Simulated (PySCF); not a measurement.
# C₄H₈FN: runs on many settings

Aim: see how C₄H₈FN (`[H]/N=C(\CC)CF`) answers to the choice of functional, basis, grid and SCF options, and what happens with inputs that are wrong on purpose.

The runs use PySCF 2.14.0, with density-fitted response routines of our own; the level of theory stands in each step. All values are computed, except where a source is named. Atoms count from 0, in the outputs and in this text.

### 1 The molecule as given

14 atoms, charge 0, multiplicity 1; geometry from: GFN2-xTB.

Bonds of the start (Å): C0–C1 1.53, C1–C2 1.50, C2–N3 1.26, C2–C4 1.51, C4–F5 1.37, C0–H6 1.09, C0–H7 1.09, C0–H8 1.09, C1–H9 1.09, C1–H10 1.09, N3–H11 1.02, C4–H12 1.09, C4–H13 1.10.

### 2 Spin-spin couplings: PBE0/3-21G in cyclohexane

What the job is given:

```
{"job": {"kind": "j", "xc": "PBE0", "basis": "3-21G", "solvent": "cyclohexane", "scf": {"level_shift": 0.2}}, "charge": 0, "multiplicity": 1}
C      1.346693    -0.971436    -0.033793
C      0.528989     0.046145    -0.832457
C     -0.443030     0.776573     0.053056
N     -0.393408     1.985876     0.395916
C     -1.583522    -0.027693     0.625026
F     -1.835645    -1.166464    -0.095270
H      0.702629    -1.746053     0.373489
H      1.871157    -0.482957     0.785368
H      2.081401    -1.443402    -0.681612
H      1.197991     0.769877    -1.305328
H     -0.028087    -0.476610    -1.612866
H      0.397319     2.506223     0.021738
H     -2.498874     0.570200     0.636576
H     -1.344292    -0.340751     1.647992
```

Method: PBE0/3-21G indirect spin-spin coupling, non-relativistic, IEF-PCM cyclohexane.

Launch:

```bash
OMP_NUM_THREADS=1 python probes_run.py task.json out
```

This one command runs all jobs of the session in turn.

Log:

```text
final grid: 110408 points
cycle   1  E = -309.6699246673  dE =  5.415e-01  |g| = 6.256e-01  |ddm| = 3.460e+00
cycle   2  E = -309.6807381791  dE = -1.081e-02  |g| = 6.705e-01  |ddm| = 1.243e+00
cycle   3  E = -309.7541062879  dE = -7.337e-02  |g| = 1.257e-01  |ddm| = 4.213e-01
cycle   4  E = -309.7573716394  dE = -3.265e-03  |g| = 1.665e-02  |ddm| = 1.451e-01
cycle   5  E = -309.7574435760  dE = -7.194e-05  |g| = 5.137e-03  |ddm| = 3.497e-02
cycle   6  E = -309.7574489022  dE = -5.326e-06  |g| = 1.523e-03  |ddm| = 5.739e-03
cycle   7  E = -309.7574492557  dE = -3.535e-07  |g| = 4.513e-04  |ddm| = 1.684e-03
cycle   8  E = -309.7574493002  dE = -4.448e-08  |g| = 1.006e-04  |ddm| = 5.670e-04
cycle   9  E = -309.7574493034  dE = -3.193e-09  |g| = 2.090e-05  |ddm| = 1.719e-04
cycle  10  E = -309.7574493036  dE = -2.331e-10  |g| = 6.180e-06  |ddm| = 5.703e-05
level shift removed, Fock matrix diagonalised once more
converged SCF energy = -309.7574493036

Indirect spin-spin couplings (Hz)
  i      j    bonds     total        FC       PSO       DSO        SD
  0 C    1 C    1     27.447    27.147     0.098     0.202         -
  0 C    2 C    2     -3.600    -3.518    -0.132     0.049         -
  0 C    3 N    3     -1.224    -1.235    -0.017     0.022     0.006
  0 C    4 C    3      0.325     0.316    -0.003     0.013         -
  0 C    5 F    4      2.139     1.895     0.205     0.049    -0.010
  0 C    6 H    1    100.603    98.749     1.055     0.800         -
  0 C    7 H    1     99.749    97.875     1.114     0.761         -
  0 C    8 H    1     99.211    97.370     1.119     0.722         -
  0 C    9 H    2     -4.054    -4.088     0.187    -0.153         -
  0 C   10 H    2     -5.476    -5.568     0.206    -0.114         -
  0 C   11 H    4     -1.355    -1.284     0.051    -0.122         -
  0 C   12 H    4     -0.913    -0.713     0.156    -0.357         -
  0 C   13 H    4     -0.881    -0.938    -0.028     0.085         -
  1 C    2 C    1     29.569    30.411    -1.130     0.288         -
  1 C    3 N    2      2.220     1.618     0.604     0.019    -0.021
  1 C    4 C    2      3.187     3.187    -0.024     0.024         -
  1 C    5 F    3     -1.136    -0.354    -0.988     0.141     0.065
  1 C    6 H    2     -3.868    -3.937     0.149    -0.080         -
  1 C    7 H    2     -3.653    -3.674     0.130    -0.108         -
  1 C    8 H    2     -3.599    -3.647     0.169    -0.120         -
  1 C    9 H    1    105.038   102.988     1.037     1.012         -
  1 C   10 H    1    104.840   102.822     0.963     1.054         -
  1 C   11 H    3      6.798     6.994    -0.270     0.074         -
  1 C   12 H    3      1.387     1.586     0.169    -0.368         -
  1 C   13 H    3      0.293     0.373     0.099    -0.179         -
  2 C    3 N    1     -5.743   -10.453     6.107    -0.092    -1.306
  2 C    4 C    1     42.968    43.601    -0.947     0.315         -
  2 C    5 F    2     23.264    22.784    -0.611     0.123     0.968
  2 C    6 H    3      1.509     1.472    -0.104     0.140         -
  2 C    7 H    3      1.774     1.608    -0.026     0.192         -
  2 C    8 H    3      6.143     6.323     0.153    -0.333         -
  2 C    9 H    2     -3.655    -3.381    -0.320     0.045         -
  2 C   10 H    2     -6.466    -6.523    -0.063     0.119         -
  2 C   11 H    2     -7.366    -4.212    -2.635    -0.519         -
  2 C   12 H    2     -3.871    -3.741    -0.172     0.043         -
  2 C   13 H    2     -5.574    -5.594    -0.070     0.091         -
  3 N    4 C    2    -11.135   -11.347     0.223    -0.001    -0.010
  3 N    5 F    3     -4.142    -4.956     0.569     0.143     0.102
  3 N    6 H    4      0.228     0.085    -0.001     0.117     0.028
  3 N    9 H    3     -0.370    -0.808     0.380     0.005     0.053
  3 N   10 H    3     -1.272    -1.537     0.084     0.173     0.009
  3 N   11 H    1    -36.369   -35.974    -0.281    -0.384     0.269
  3 N   12 H    3     -1.618    -1.743     0.154    -0.024    -0.005
  3 N   13 H    3     -1.972    -2.189     0.132     0.059     0.026
  4 C    5 F    1   -214.695  -254.686    24.129     1.022    14.841
  4 C    8 H    4     -0.388    -0.228     0.132    -0.292         -
  4 C    9 H    3      2.216     2.422     0.184    -0.390         -
  4 C   10 H    3      0.732     0.710    -0.013     0.035         -
  4 C   11 H    3     15.250    15.723     0.090    -0.563         -
  4 C   12 H    1    116.967   115.769     0.038     1.160         -
  4 C   13 H    1    112.276   110.996     0.099     1.181         -
  5 F    6 H    5      0.782     0.425    -0.977     1.310     0.024
  5 F    7 H    5     -0.253    -0.146     0.756    -0.728    -0.134
  5 F    8 H    5     -0.482    -0.028     0.202    -0.654    -0.001
  5 F    9 H    4      2.785     3.329     0.740    -1.276    -0.008
  5 F   10 H    4      3.103     3.332    -1.538     1.338    -0.030
  5 F   11 H    4      5.094     6.178     0.689    -1.605    -0.168
  5 F   12 H    2     44.494    39.066     9.400    -0.773    -3.200
  5 F   13 H    2     44.754    39.734     8.945    -0.678    -3.247
  6 H    7 H    2    -13.428   -12.158     0.955    -2.226         -
  6 H    8 H    2    -14.484   -13.186     1.010    -2.307         -
  6 H    9 H    3      8.870    10.455     1.052    -2.637         -
  6 H   10 H    3      3.357     3.399     0.008    -0.050         -
  6 H   11 H    5     -0.683     0.100     0.462    -1.245         -
  6 H   12 H    5     -0.797     0.028     0.477    -1.303         -
  6 H   13 H    5      1.039     0.254    -0.592     1.378         -
  7 H    8 H    2    -14.049   -12.654     1.034    -2.429         -
  7 H    9 H    3      2.265     2.591     0.134    -0.460         -
  7 H   10 H    3      9.252    10.809     1.091    -2.648         -
  7 H   11 H    5      0.304     0.209    -0.177     0.271         -
  7 H   12 H    5     -0.691     0.045     0.520    -1.255         -
  7 H   13 H    5      0.350     0.083    -0.241     0.508         -
  8 H    9 H    3      2.984     3.204     0.042    -0.262         -
  8 H   10 H    3      2.881     3.108     0.132    -0.358         -
  8 H   11 H    5     -0.313     0.163     0.332    -0.809         -
  8 H   12 H    5     -1.118    -0.204     0.639    -1.553         -
  8 H   13 H    5     -0.382     0.240     0.437    -1.060         -
  9 H   10 H    2    -13.066   -12.185     0.941    -1.822         -
  9 H   11 H    4      0.181    -0.762    -1.060     2.002         -
  9 H   12 H    4     -0.697     0.241     0.671    -1.609         -
  9 H   13 H    4     -1.381    -0.418     0.695    -1.658         -
 10 H   11 H    4     -2.657    -1.801     0.459    -1.315         -
 10 H   12 H    4     -1.441    -0.743     0.359    -1.056         -
 10 H   13 H    4     -1.995    -1.110     0.547    -1.432         -
 11 H   12 H    4     -3.185    -1.722     0.596    -2.059         -
 11 H   13 H    4     -4.152    -2.798     0.562    -1.916         -
 12 H   13 H    2    -15.220   -14.343     0.897    -1.774         -
```

Wall time 8 s (1 thread of Arm Neoverse V2, shared host); peak memory 0.56 GiB.

The basis is not made for couplings: without tight functions at the nuclei these values are rough.

Beyond four bonds or across contacts, the largest of 1 Hz or more: H8–H12 -1.1 Hz, H6–H13 1.0 Hz.

Couplings of 1 Hz or more over one to four bonds, nine at most for each number, with means over like pairs (isotopes 13C, 19F, 1H, 15N):

| pair | bonds | J (Hz) | Fermi contact (Hz) | dihedral (°) |
| --- | --- | --- | --- | --- |
| C4–F5 | 1 | -214.7 | -254.7 | – |
| C4–H12 | 1 | 114.6 | 113.4 | – |
| C1–H9 | 1 | 104.9 | 102.9 | – |
| C0–H6 | 1 | 99.9 | 98.0 | – |
| C2–C4 | 1 | 43.0 | 43.6 | – |
| N3–H11 | 1 | -36.4 | -36.0 | – |
| C1–C2 | 1 | 29.6 | 30.4 | – |
| C0–C1 | 1 | 27.4 | 27.1 | – |
| C2–N3 | 1 | -5.7 | -10.5 | – |
| F5–H12 | 2 | 44.6 | 39.4 | – |
| C2–F5 | 2 | 23.3 | 22.8 | – |
| H12–H13 | 2 | -15.2 | -14.3 | – |
| H6–H7 | 2 | -14.0 | -12.7 | – |
| H9–H10 | 2 | -13.1 | -12.2 | – |
| N3–C4 | 2 | -11.1 | -11.3 | – |
| C2–H11 | 2 | -7.4 | -4.2 | – |
| C2–H9 | 2 | -5.1 | -5.0 | – |
| C0–H9 | 2 | -4.8 | -4.8 | – |
| C4–H11 | 3 | 15.2 | 15.7 | 178 |
| C1–H11 | 3 | 6.8 | 7.0 | 0 |
| H6–H9 | 3 | 4.9 | 5.6 | – |
| N3–F5 | 3 | -4.1 | -5.0 | 160 |
| C2–H6 | 3 | 3.1 | 3.1 | – |
| N3–H12 | 3 | -1.8 | -2.0 | – |
| C4–H9 | 3 | 1.5 | 1.6 | – |
| C0–N3 | 3 | -1.2 | -1.2 | 110 |
| C1–F5 | 3 | -1.1 | -0.4 | -21 |
| F5–H11 | 4 | 5.1 | 6.2 | – |
| H11–H12 | 4 | -3.7 | -2.3 | – |
| F5–H9 | 4 | 2.9 | 3.3 | – |
| C0–F5 | 4 | 2.1 | 1.9 | – |
| H9–H12 | 4 | -1.4 | -0.5 | – |
| C0–H11 | 4 | -1.4 | -1.3 | – |
| H9–H11 | 4 | -1.2 | -1.3 | – |

Means hide unlike values in this fixed geometry: H6–H9 from 2.3 to 9.3 Hz; C2–H6 from 1.5 to 6.1 Hz. They hold only if the pairs exchange fast.

The spin-dipole term was solved for some atoms only; pairs without it lack that part.

Quadrupole couplings from the field gradients of the same density:

| atom | isotope | eQq/h (MHz) | η |
| --- | --- | --- | --- |
| N3 | 14N | -4.245 | 0.21 |

### 3 Nuclear shieldings: HF/def2-SVP

The job, as its differences from that of step 2:

```diff
@@ -1,2 +1,2 @@
-{"job": {"kind": "j", "xc": "PBE0", "basis": "3-21G", "solvent": "cyclohexane", "scf": {"level_shift": 0.2}}, "charge": 0, "multiplicity": 1}
+{"job": {"kind": "nmr", "xc": "HF", "basis": "def2-SVP", "pop": false}, "charge": 0, "multiplicity": 1}
 C      1.346693    -0.971436    -0.033793
```

Method: GIAO HF/def2-SVP NMR shielding, non-relativistic, gas phase.

Log:

```text
final grid: 110408 points
cycle   1  E = -309.6414357774  dE =  1.032e+00  |g| = 6.767e-01  |ddm| = 3.583e+00
cycle   2  E = -309.7301827764  dE = -8.875e-02  |g| = 3.986e-01  |ddm| = 8.663e-01
cycle   3  E = -309.7610493269  dE = -3.087e-02  |g| = 7.272e-02  |ddm| = 4.172e-01
cycle   4  E = -309.7629752373  dE = -1.926e-03  |g| = 2.315e-02  |ddm| = 1.217e-01
cycle   5  E = -309.7631336708  dE = -1.584e-04  |g| = 6.888e-03  |ddm| = 4.253e-02
cycle   6  E = -309.7631633216  dE = -2.965e-05  |g| = 3.839e-03  |ddm| = 1.722e-02
cycle   7  E = -309.7631715219  dE = -8.200e-06  |g| = 1.077e-03  |ddm| = 1.087e-02
cycle   8  E = -309.7631723393  dE = -8.173e-07  |g| = 2.845e-04  |ddm| = 3.053e-03
cycle   9  E = -309.7631723906  dE = -5.128e-08  |g| = 5.434e-05  |ddm| = 7.954e-04
cycle  10  E = -309.7631723924  dE = -1.841e-09  |g| = 1.430e-05  |ddm| = 1.563e-04
cycle  11  E = -309.7631723925  dE = -1.121e-10  |g| = 4.085e-06  |ddm| = 3.664e-05
converged SCF energy = -309.7631723925

GIAO shielding tensors (ppm)
atom      isotropic    diamagn.    paramagn.     s11        s22        s33       span
  0 C      189.340     242.849     -53.509    181.434    187.042    199.544     18.110
  1 C      170.108     243.617     -73.509    154.373    165.979    189.970     35.597
  2 C       20.101     259.943    -239.841   -106.588     21.138    145.754    252.342
  3 N      -44.771     314.161    -358.932   -356.584    -24.180    246.450    603.034
  4 C      124.870     237.427    -112.558     93.533    108.373    172.703     79.169
  5 F      468.156     474.716      -6.560    435.008    456.197    513.265     78.257
  6 H       30.809      30.856      -0.048     25.706     30.603     36.116     10.409
  7 H       31.487      30.906       0.581     27.387     29.411     37.662     10.274
  8 H       31.154      29.550       1.604     26.828     28.026     38.608     11.780
  9 H       30.636      32.456      -1.820     26.486     29.538     35.885      9.399
 10 H       29.698      31.239      -1.540     26.467     28.688     33.940      7.474
 11 H       22.331      33.329     -10.998     13.939     25.043     28.010     14.071
 12 H       27.380      27.982      -0.602     23.108     27.502     31.532      8.424
 13 H       27.386      28.984      -1.598     24.611     26.785     30.764      6.153
```

It took 3.3 s on 1 thread of Arm Neoverse V2, shared host; peak memory 0.54 GiB.

The references, computed at this level on geometries of the same kind, shield at (ppm): 1H TMS 32.33, 13C TMS 201.9, 19F CFCl3 275.8, 15N NH3 273.5. Their shielding less the atom's gives the shift. The references are single molecules in the gas phase, so shifts against H2O, NH3, PH3, H3PO4 or CFCl3 are not on the usual liquid scales and can be off by tens of ppm. Atoms listed in one row are averaged.

| atoms | environment | σ (ppm) | δ (ppm) |
| --- | --- | --- | --- |
| C2 | carbon bonded to 2 C, N | 20.1 | 181.8 |
| C4 | carbon bonded to C, F, 2 H | 124.9 | 77.1 |
| C1 | carbon bonded to 2 C, 2 H | 170.1 | 31.8 |
| C0 | carbon bonded to C, 3 H | 189.3 | 12.6 |
| H11 | hydrogen on a nitrogen bonded to C | 22.33 | 10.00 |
| H12, H13 | hydrogen on a carbon bonded to C, F | 27.38 | 4.95 |
| H9, H10 | hydrogen on a carbon bonded to 2 C | 30.17 | 2.17 |
| H6, H7, H8 | hydrogen on a carbon bonded to C | 31.15 | 1.18 |
| N3 | nitrogen bonded to C, H | -44.8 | 318.3 |
| F5 | fluorine bonded to C | 468.2 | -192.4 |

### 4 Indirect couplings: PBE/3-21G in water

The job, as its differences from that of step 3:

```diff
@@ -1,2 +1,2 @@
-{"job": {"kind": "nmr", "xc": "HF", "basis": "def2-SVP", "pop": false}, "charge": 0, "multiplicity": 1}
+{"job": {"kind": "j", "xc": "PBE", "basis": "3-21G", "solvent": "water", "scf": {"aux": "def2-universal-jkfit"}}, "charge": 0, "multiplicity": 1}
 C      1.346693    -0.971436    -0.033793
```

With the program's defaults for keys left out, this is: PBE/3-21G indirect spin-spin coupling, non-relativistic, IEF-PCM water.

Log:

```text
final grid: 110408 points
cycle   1  E = -309.6552949713  dE =  3.710e-01  |g| = 5.981e-01  |ddm| = 3.550e+00
cycle   2  E = -309.5123886484  dE =  1.429e-01  |g| = 1.033e+00  |ddm| = 1.725e+00
cycle   3  E = -309.7172200802  dE = -2.048e-01  |g| = 2.099e-01  |ddm| = 1.113e+00
cycle   4  E = -309.7277984532  dE = -1.058e-02  |g| = 4.643e-02  |ddm| = 2.538e-01
cycle   5  E = -309.7282092655  dE = -4.108e-04  |g| = 1.881e-02  |ddm| = 6.816e-02
cycle   6  E = -309.7282815166  dE = -7.225e-05  |g| = 2.791e-03  |ddm| = 2.115e-02
cycle   7  E = -309.7282831389  dE = -1.622e-06  |g| = 1.053e-03  |ddm| = 3.803e-03
cycle   8  E = -309.7282833784  dE = -2.395e-07  |g| = 6.239e-05  |ddm| = 1.263e-03
cycle   9  E = -309.7282833795  dE = -1.090e-09  |g| = 1.955e-05  |ddm| = 1.217e-04
cycle  10  E = -309.7282833796  dE = -8.606e-11  |g| = 5.540e-06  |ddm| = 2.889e-05
converged SCF energy = -309.7282833796

Indirect spin-spin couplings (Hz)
  i      j    bonds     total        FC       PSO       DSO        SD
  0 C    1 C    1     25.195    24.914     0.080     0.201         -
  0 C    2 C    2     -2.406    -2.301    -0.155     0.049         -
  0 C    3 N    3     -0.778    -0.799    -0.014     0.022     0.013
  0 C    4 C    3      0.141     0.133    -0.005     0.013         -
  0 C    5 F    4      2.292     2.032     0.231     0.049    -0.020
  0 C    6 H    1     97.358    95.514     1.044     0.800         -
  0 C    7 H    1     97.501    95.667     1.077     0.757         -
  0 C    8 H    1     96.628    94.817     1.091     0.719         -
  0 C    9 H    2     -3.139    -3.171     0.186    -0.154         -
  0 C   10 H    2     -4.337    -4.429     0.206    -0.114         -
  0 C   11 H    4     -1.018    -0.945     0.049    -0.122         -
  0 C   12 H    4     -0.765    -0.567     0.159    -0.357         -
  0 C   13 H    4     -0.557    -0.611    -0.030     0.085         -
  1 C    2 C    1     26.744    27.634    -1.179     0.288         -
  1 C    3 N    2      1.836     1.251     0.582     0.019    -0.016
  1 C    4 C    2      4.013     4.012    -0.022     0.024         -
  1 C    5 F    3     -1.889    -1.018    -1.078     0.140     0.066
  1 C    6 H    2     -2.975    -3.037     0.143    -0.081         -
  1 C    7 H    2     -2.724    -2.745     0.130    -0.109         -
  1 C    8 H    2     -2.723    -2.764     0.162    -0.121         -
  1 C    9 H    1    103.502   101.513     0.984     1.004         -
  1 C   10 H    1    100.823    98.800     0.965     1.058         -
  1 C   11 H    3      6.667     6.863    -0.270     0.074         -
  1 C   12 H    3      1.103     1.298     0.174    -0.369         -
  1 C   13 H    3     -0.002     0.078     0.100    -0.180         -
  2 C    3 N    1     -3.090    -7.901     5.741    -0.092    -0.838
  2 C    4 C    1     40.601    41.267    -0.981     0.315         -
  2 C    5 F    2     20.029    20.155    -1.142     0.120     0.896
  2 C    6 H    3      1.328     1.299    -0.112     0.141         -
  2 C    7 H    3      1.583     1.420    -0.030     0.192         -
  2 C    8 H    3      5.999     6.175     0.156    -0.333         -
  2 C    9 H    2     -2.628    -2.362    -0.310     0.045         -
  2 C   10 H    2     -4.409    -4.459    -0.070     0.119         -
  2 C   11 H    2     -4.578    -1.546    -2.511    -0.521         -
  2 C   12 H    2     -1.927    -1.809    -0.160     0.042         -
  2 C   13 H    2     -3.145    -3.171    -0.064     0.090         -
  3 N    4 C    2    -12.907   -13.109     0.216    -0.001    -0.012
  3 N    5 F    3     -5.189    -6.069     0.651     0.144     0.085
  3 N    6 H    4      0.175     0.034    -0.000     0.117     0.024
  3 N    9 H    3     -0.336    -0.754     0.362     0.005     0.050
  3 N   10 H    3     -0.704    -0.961     0.084     0.174    -0.001
  3 N   11 H    1    -34.542   -34.004    -0.407    -0.381     0.250
  3 N   12 H    3     -1.254    -1.361     0.138    -0.024    -0.006
  3 N   13 H    3     -1.234    -1.423     0.121     0.059     0.008
  4 C    5 F    1   -236.393  -273.804    22.345     1.013    14.053
  4 C    8 H    4     -0.411    -0.253     0.134    -0.292         -
  4 C    9 H    3      1.929     2.134     0.187    -0.391         -
  4 C   10 H    3      0.440     0.424    -0.018     0.034         -
  4 C   11 H    3     15.304    15.777     0.092    -0.565         -
  4 C   12 H    1    112.901   111.725     0.009     1.167         -
  4 C   13 H    1    109.110   107.877     0.052     1.181         -
  5 F    6 H    5      0.936     0.609    -0.990     1.311     0.005
  5 F    7 H    5     -0.279    -0.159     0.743    -0.731    -0.133
  5 F    8 H    5     -0.477    -0.027     0.213    -0.655    -0.008
  5 F    9 H    4      3.311     3.895     0.696    -1.280     0.001
  5 F   10 H    4      3.527     3.855    -1.611     1.339    -0.057
  5 F   11 H    4      5.740     6.885     0.573    -1.611    -0.108
  5 F   12 H    2     41.203    35.773     9.217    -0.784    -3.003
  5 F   13 H    2     40.938    36.109     8.588    -0.693    -3.066
  6 H    7 H    2    -11.697   -10.443     0.977    -2.231         -
  6 H    8 H    2    -12.641   -11.360     1.032    -2.312         -
  6 H    9 H    3      8.432    10.003     1.071    -2.642         -
  6 H   10 H    3      3.054     3.093     0.008    -0.048         -
  6 H   11 H    5     -0.709     0.068     0.468    -1.246         -
  6 H   12 H    5     -0.812     0.007     0.485    -1.304         -
  6 H   13 H    5      1.011     0.234    -0.603     1.380         -
  7 H    8 H    2    -12.324   -10.943     1.056    -2.438         -
  7 H    9 H    3      2.063     2.384     0.139    -0.460         -
  7 H   10 H    3      8.773    10.316     1.108    -2.651         -
  7 H   11 H    5      0.268     0.177    -0.182     0.273         -
  7 H   12 H    5     -0.701     0.027     0.528    -1.257         -
  7 H   13 H    5      0.320     0.055    -0.244     0.509         -
  8 H    9 H    3      2.771     2.989     0.045    -0.263         -
  8 H   10 H    3      2.790     3.013     0.135    -0.358         -
  8 H   11 H    5     -0.269     0.202     0.338    -0.809         -
  8 H   12 H    5     -1.096    -0.191     0.650    -1.555         -
  8 H   13 H    5     -0.289     0.326     0.445    -1.061         -
  9 H   10 H    2    -11.253   -10.389     0.962    -1.826         -
  9 H   11 H    4      0.361    -0.575    -1.070     2.007         -
  9 H   12 H    4     -0.624     0.305     0.683    -1.612         -
  9 H   13 H    4     -1.294    -0.340     0.708    -1.662         -
 10 H   11 H    4     -2.171    -1.321     0.464    -1.315         -
 10 H   12 H    4     -1.137    -0.446     0.366    -1.057         -
 10 H   13 H    4     -1.501    -0.625     0.558    -1.434         -
 11 H   12 H    4     -2.725    -1.276     0.616    -2.064         -
 11 H   13 H    4     -3.430    -2.087     0.578    -1.921         -
 12 H   13 H    2    -13.387   -12.526     0.914    -1.775         -
```

It took 5.7 s on 1 thread of Arm Neoverse V2, shared host; peak memory 0.57 GiB.

This basis has no tight s functions, so the Fermi-contact terms are rough.

In short: J(C4,F5) -236.4 Hz, J(C4,H12) 111.0 Hz, J(C1,H9) 102.2 Hz (means over like pairs).

(Continued in part 2 of 2.)
